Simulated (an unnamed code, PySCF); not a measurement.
Scan of CH₂, singlet (an excited state: the ground state is a triplet): symmetric bend, bond length relaxed. Scanned: H-C-H angle. Other coordinates (C-H bond length) were minimised at PBE0/def2-TZVP. Each profile is relative to its own lowest point.

```csv
a / °,A,B,C
172.25,140.9,135.5,—
162.76,127.0,125.1,—
157.17,114.8,114.9,—
148.27,91.1,93.8,—
140.53,68.6,72.4,—
132.68,46.1,50.4,—
122.72,21.7,25.7,28.5
116.07,9.6,12.9,14.7
108.95,1.6,3.8,4.6
100.83,0.0,0.0,0.0
91.71,9.0,5.4,5.3
84.07,26.4,18.4,19.1
75.40,57.7,43.5,46.2
68.73,90.4,70.7,75.5
60,144.5,117.5,125.0
```

Energies in kJ/mol.

Question: Which curve belongs to which method? The methods are the unnamed code with CCSD(T) on RHF/def2-SVP, frozen core; RHF/def2-SVP (PySCF); restricted B3LYP/6-31G*, spherical d (PySCF).

Answer: A is RHF; B is CCSD(T)/def2-SVP; C is RKS-B3LYP/6-31G*.

A dash means that the run gave no value there, or that the column was ended at a point which the program doubted or which failed a test of continuity chosen for this set; such a test can also cut sound points.

The scan ran from 180.0 to 60.0; beyond the range shown the relaxed coordinates jump or full CI changes its symmetry label.
